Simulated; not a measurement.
System: indium atom, In (charge 0, doublet).

Parts of the frozen-core correlation energy in def2-SVP (unnamed code hartree). Frozen orbitals: 9; correlated occupied orbitals by spin: 2 and 1; virtual: 15 and 16. UHF or UKS for open shells. No spin-orbit coupling. Past Kr the def2 sets carry scalar-relativistic core potentials.

```csv
term,value
reference (HF),-189.20634
MP2 opposite-spin,___
MP2 same-spin,___
CCSD correlation,-0.03787
(T),___
CCSDT minus CCSD(T),-0.00019
T1 diagnostic,0.010
largest doubles amplitude,0.091
<S^2> of the reference,0.759
```

What belongs in the gaps?


- MP2 opposite-spin, value: -0.02359
- MP2 same-spin, value: -0.00184
- (T), value: -0.00041
